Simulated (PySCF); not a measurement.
Screening by computed properties: pick the candidate that meets the target.

Each SMILES stands for a single optimised conformer of the isolated species, non-relativistic unless stated; the electronic structure was computed with PySCF and density fitting.

The conformers computed, where there is a choice (atom-mapped SMILES and torsion angles):
- `[O:1]=[N+:2]([O-:3])[c:4]1[cH:5][cH:6][cH:7][cH:8][c:9]1[Br:10]`: O1–N2–C4–C5 -143°
- `[PH2:1][BH2-:2][AsH3+:3]`: H–P1–B2–As3 168°, H–P1–B2–As3 -97°
- `[CH:1]#[C:2][C@H:3]([C:4](=[CH2:5])[CH3:6])[C:7]([NH2:8])=[S:9]`: C2–C3–C4–C5 -30°, C2–C3–C7–N8 30°, H–N8–C7–C3 178°, H–N8–C7–C3 -7°
- `[CH2:1]=[CH:2][CH2:3][AlH:4][CH2:5][CH3:6]`: C1–C2–C3–Al4 -58°, C2–C3–Al4–C5 -82°, C3–Al4–C5–C6 145°
- `[CH3:1][CH2:2][AlH:3][CH:4]1[CH2:5][CH2:6]1`: C1–C2–Al3–C4 -164°, C2–Al3–C4–C5 -142°
- `[CH3:1][S:2][CH2:3]/[P:4]=[C:5](\[CH3:6])[F:7]`: C1–S2–C3–P4 -53°, S2–C3–P4–C5 -69°

(1) Wanted: static isotropic polarisability above 140 au (CAM-B3LYP/def2-SVPD) and electronic spatial extent ⟨r²⟩ about the centre of nuclear charge above 2000 bohr² (CAM-B3LYP/def2-SVPD), at PBE0-D3(BJ)/def2-SVP geometries. Which candidate meets both?
A. `C=C[CH2][AlH][CH2]C`
B. `F[B-]1(F)n2cccc2N=C2C=CC=[N+]21`
C. `F[PH2](F)F`
D. `C[C]1([AlH2])CCC1`
E. `O=[N+]([O-])C1=CC=CC=C1Br`
F. `C#C[C@H](C(=C)C)C(N)=S`
G. `P[BH2-][AsH3+]`

(2) Wanted: HOMO energy below -8.7 eV (CAM-B3LYP/def2-SVPD) and lowest singlet excitation above 4.8 eV (TDDFT CAM-B3LYP/def2-SVPD), at PBE0-D3(BJ)/def2-SVP geometries. Which candidate meets both?
A. `F[B-]1(F)n2cccc2N=C2C=CC=[N+]21`
B. `C#C[C@H](C(=C)C)C(N)=S`
C. `O=[N+]([O-])c1ccccc1Br`
D. `C=C[CH2][AlH][CH2]C`
E. `F[PH2](F)F`
F. `C[C]1([AlH2])CCC1`
G. `C[CH2][AlH][CH]1CC1`

(3) Wanted: lowest triplet excitation (Tamm–Dancoff) below 2 eV (TDA CAM-B3LYP/def2-SVPD) and smallest rotational constant below 1.3 GHz (PBE0-D3(BJ)/def2-SVP), at PBE0-D3(BJ)/def2-SVP geometries. Which candidate meets both?
A. `F[PH2](F)F`
B. `CSC/P=C(\C)F`
C. `P[BH2-][AsH3+]`
D. `C[C]1([AlH2])CCC1`
E. `C[CH2][AlH][CH]1CC1`
F. `C=C[CH2][AlH][CH2]C`
G. `F[B-]1(F)n2cccc2N=C2C=CC=[N+]21`

## Answers

(1) B. Computed values:
```
                        species  static isotropic polarisability  electronic spatial extent ⟨r²⟩ about the centre of nuclear charge
                     F[PH2](F)F                          27.5 au                                                          321 bohr²
                 P[BH2-][AsH3+]                          79.4 au                                                          651 bohr²
              C[C]1([AlH2])CCC1                          86.6 au                                                          767 bohr²
            C=C[CH2][AlH][CH2]C                          89.5 au                                                          902 bohr²
      O=[N+]([O-])C1=CC=CC=C1Br                         106.1 au                                                         1866 bohr²
         C#C[C@H](C(=C)C)C(N)=S                         112.6 au                                                         1459 bohr²
F[B-]1(F)n2cccc2N=C2C=CC=[N+]21                         158.1 au                                                         2280 bohr²
```

(2) E. Computed values:
```
                        species  HOMO energy  lowest singlet excitation
                     F[PH2](F)F    -12.00 eV                    8.28 eV
         O=[N+]([O-])c1ccccc1Br     -8.92 eV                    4.02 eV
            C[CH2][AlH][CH]1CC1     -8.54 eV                    5.12 eV
              C[C]1([AlH2])CCC1     -8.34 eV                    4.48 eV
            C=C[CH2][AlH][CH2]C     -7.97 eV                    5.27 eV
F[B-]1(F)n2cccc2N=C2C=CC=[N+]21     -7.66 eV                    2.84 eV
         C#C[C@H](C(=C)C)C(N)=S     -7.54 eV                    3.42 eV
```

(3) G. Computed values:
| species | lowest triplet excitation (Tamm–Dancoff) | smallest rotational constant |
| --- | --- | --- |
| F[B-]1(F)n2cccc2N=C2C=CC=[N+]21 | 1.13 eV | 0.478 GHz |
| CSC/P=C(\C)F | 2.49 eV | 0.915 GHz |
| C=C[CH2][AlH][CH2]C | 3.68 eV | 1.524 GHz |
| C[C]1([AlH2])CCC1 | 4.19 eV | 1.973 GHz |
| C[CH2][AlH][CH]1CC1 | 4.86 eV | 1.059 GHz |
| P[BH2-][AsH3+] | 5.01 eV | 1.811 GHz |
| F[PH2](F)F | 7.76 eV | 3.581 GHz |

Wall time of the runs with 6 to 20 atoms in the input: PBE0-D3(BJ)/def2-SVP geometry optimisation (7 runs), 11 s to 14 min each; TDDFT CAM-B3LYP/def2-SVPD (9 runs), 16 s to 8.6 min each. They ran on 1 to 2 threads of various AMD EPYC, Arm Neoverse and Intel Xeon processors (where recorded). Each time covers all that its run computed. Some hosts were shared, so the times are rough.
